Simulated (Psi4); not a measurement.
**P3H3 (cyclo-(PH)3): SVWN-RPA/pcSseg-2 (density fitting)**

What is the energy change on altering one bond length of P3H3 (cyclo-(PH)3) at SVWN-RPA/pcSseg-2 (density fitting)? Input form: an ASE script.

Program for the calculation: Psi4 1.11.

1 further run of the same task is left out (set aside as unsound or not needed).

### Step 1. The system as given

The species is P3H3 (6 atoms), meant as a singlet with charge 0. Geometry: relaxed at GFN2-xTB.

Bond lengths: P1–P2 2.199 Å, P1–P3 2.168 Å, P2–P3 2.168 Å, P1–H4 1.401 Å, P2–H5 1.401 Å, P3–H6 1.401 Å. Angles: P1–P2–P3 59.5°, P2–P1–P3 59.5°, P1–P3–P2 60.9°, P1–P2–H5 97.4°, P3–P2–H5 94.1°, P2–P1–H4 97.4°, P3–P1–H4 94.1°, P1–P3–H6 93.9°, P2–P3–H6 93.9°.

### Step 2. The energy at SVWN-RPA/pcSseg-2 (density fitting)

Contents of run.py:

```python
import numpy as np
from ase.calculators.psi4 import Psi4
from ase import Atoms

atoms = Atoms(['P', 'P', 'P', 'H', 'H', 'H'], positions=[
    [1.079820, -0.436260, 0.558450],
    [-0.155940, 1.281560, -0.039180],
    [-0.438170, -0.654020, -0.974030],
    [0.251790, -0.903660, 1.587250],
    [-1.185550, 1.094390, 0.892150],
    [0.448060, -0.382020, -2.024650],
])
calc = Psi4(atoms=atoms, method='svwn', basis='pcSseg-2', memory='1600MB', num_threads=1, charge=0, multiplicity=1, label='calc')
atoms.calc = calc

print(f'energy: {atoms.get_potential_energy():.6f} eV')
```

The run is started by

```
$ python run.py
```

calc.dat:

```text
[...]
  Running in c1 symmetry.
[...]
  Nuclear repulsion =  199.171741553215043
[...]
  Multiplicity = 1
[...]
  Nalpha       = 24
  Nbeta        = 24
[...]
    Number of basis functions: 171
[...]
   @DF-RKS iter   1: -1022.88965906727412    1.40377e-01   4.73514e-03 ADIIS/DIIS
[...]
   @DF-RKS iter   9: -1023.11033353493985   -3.74467e-08   1.84605e-07 DIIS
[...]
    Orbital Energies [Eh]
    ---------------------
    Doubly Occupied:
       1A    -76.003656     2A    -76.003656     3A    -76.003410
       4A     -6.301727     5A     -6.301631     6A     -6.301631
       7A     -4.550707     8A     -4.550388     9A     -4.550182
      10A     -4.548808    11A     -4.548711    12A     -4.548566
      13A     -4.546422    14A     -4.546226    15A     -4.546156
      16A     -0.712899    17A     -0.540361    18A     -0.539230
      19A     -0.399111    20A     -0.366094    21A     -0.319868
      22A     -0.279342    23A     -0.265441    24A     -0.256873
[...]
  @DF-RKS Final Energy: -1023.11033353493985
   => Energetics <=
    Nuclear Repulsion Energy =            199.1717415532150426
    One-Electron Energy =               -1815.0474367023798550
    Two-Electron Energy =                 660.7896513258026516
    DFT Exchange-Correlation Energy =     -68.0242897115777083
    Empirical Dispersion Energy =           0.0000000000000000
    VV10 Nonlocal Energy =                  0.0000000000000000
    Total Energy =                      -1023.1103335349398549
[...]
 Multipole Moments:
 ------------------------------------------------------------------------------------
     Multipole            Electronic (a.u.)      Nuclear  (a.u.)        Total (a.u.)
 ------------------------------------------------------------------------------------
 L = 1.  Multiply by 2.5417464519 to convert [e a0] to [Debye]
 Dipole X            :          0.7113881           -0.9101347           -0.1987465
 Dipole Y            :          0.2721501           -0.3584380           -0.0862879
 Dipole Z            :         -0.6893027            0.8521392            0.1628365
 Magnitude           :                                                    0.2710378
[...]
```

Standard output:

```text
energy: -27840.250231 eV
```

It took 4.8 s on 1 thread of INTEL XEON PLATINUM 8581C at 2.30GHz (Emerald Rapids), shared host; peak memory 0.44 GiB.

### Step 3. The distorted shape at the same level

Contents of run_ase.py:

```python
import numpy as np
from ase.calculators.psi4 import Psi4
from ase import Atoms

a = Atoms(['P', 'P', 'P', 'H', 'H', 'H'], positions=[
    [1.491699, -0.361386, 0.185886],
    [0.255939, 1.356434, -0.411744],
    [-0.026291, -0.579146, -1.346594],
    [0.663669, -0.828786, 1.214686],
    [-1.185550, 1.094390, 0.892150],
    [0.859939, -0.307146, -2.397214],
])
calc = Psi4(atoms=a, method='svwn', basis='pcSseg-2', memory='1600MB', num_threads=1, charge=0, multiplicity=1, label='calc')
a.calc = calc

print(f'energy: {a.get_potential_energy():.6f} eV')
```

The run is started by

```
$ python run_ase.py
```

calc.dat:

```text
[...]
  Running in c1 symmetry.
[...]
  Nuclear repulsion =  196.825762789502477
[...]
  Multiplicity = 1
[...]
  Nalpha       = 24
  Nbeta        = 24
[...]
    Number of basis functions: 171
[...]
   @DF-RKS iter   1: -1022.82119608880134    8.17100e-02   4.81400e-03 DIIS/ADIIS
[...]
   @DF-RKS iter   9: -1023.06448061498486   -2.25187e-07   9.00662e-07 DIIS
[...]
    Orbital Energies [Eh]
    ---------------------
    Doubly Occupied:
       1A    -76.030580     2A    -76.006644     3A    -76.006056
       4A     -6.322887     5A     -6.304867     6A     -6.304147
       7A     -4.572284     8A     -4.569334     9A     -4.569083
      10A     -4.553458    11A     -4.552937    12A     -4.551875
      13A     -4.551191    14A     -4.549692    15A     -4.548685
      16A     -0.712253    17A     -0.542850    18A     -0.515372
      19A     -0.386653    20A     -0.366002    21A     -0.303822
      22A     -0.282386    23A     -0.266532    24A     -0.258986
[...]
  @DF-RKS Final Energy: -1023.06448061498486
   => Energetics <=
    Nuclear Repulsion Energy =            196.8257627895024768
    One-Electron Energy =               -1810.1418737591527588
    Two-Electron Energy =                 658.1690690785975448
    DFT Exchange-Correlation Energy =     -67.9174387239321788
    Empirical Dispersion Energy =           0.0000000000000000
    VV10 Nonlocal Energy =                  0.0000000000000000
    Total Energy =                      -1023.0644806149848591
[...]
 Multipole Moments:
 ------------------------------------------------------------------------------------
     Multipole            Electronic (a.u.)      Nuclear  (a.u.)        Total (a.u.)
 ------------------------------------------------------------------------------------
 L = 1.  Multiply by 2.5417464519 to convert [e a0] to [Debye]
 Dipole X            :          1.3054189           -1.2960328            0.0093861
 Dipole Y            :          0.2925768           -0.4285890           -0.1360122
 Dipole Z            :         -1.2093450            1.2012023           -0.0081427
 Magnitude           :                                                    0.1365787
[...]
```

Standard output:

```text
energy: -27839.002510 eV
```

It took 4.8 s on 1 thread of INTEL XEON PLATINUM 8581C at 2.30GHz (Emerald Rapids), shared host; peak memory 0.44 GiB.

### Step 4. Summary of results

Level: SVWN-RPA/pcSseg-2 (density fitting).

| quantity | value |
| --- | --- |
| first shape: total energy | -1023.11033 Eh |
| first shape: dipole moment | 0.69 D |
| first shape: HOMO energy | -6.99 eV |
| first shape: LUMO energy | -2.17 eV |
| first shape: HOMO–LUMO gap | 4.82 eV |
| distorted shape: total energy | -1023.06448 Eh |
| distorted shape: dipole moment | 0.35 D |
| distorted shape: HOMO energy | -7.05 eV |
| distorted shape: LUMO energy | -3.44 eV |
| distorted shape: HOMO–LUMO gap | 3.61 eV |
| energy change with the P2–H5 bond stretched from 1.401 to 1.961 Å | 1.248 eV |

With the P2–H5 bond stretched from 1.401 to 1.961 Å the energy rises by 1.25 eV (120 kJ/mol). The first shape isn't relaxed at this level, so the change isn't measured from a minimum. 
